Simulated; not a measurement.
Fluorite CeO₂, treated with PBE (PAW).

A relaxed, unreconstructed slab of the (111) face has 18 atoms, two equal faces of 12.928 Å² each and an energy of -46293.9316 eV. A bulk cell of 9 atoms with the same orientation and in-plane k mesh has -23147.5093 eV. Energies are extrapolated to zero smearing.

Numerical settings: plane-wave cutoff 500 eV, 12×12×1 k mesh (along the axes of the cell as run), gaussian smearing 0.02 eV, scalar-relativistic PAW data made under PBE.

Worked out: γ = (E_slab − N E_bulk per atom)/2A = [-46293.9316 − 18 × (-23147.5093/9)]/(2 × 12.928) = 0.0420 eV/Å². With 16.022 J/m² per eV/Å² this is 0.67 J/m², or 0.54 eV per surface cell and face.
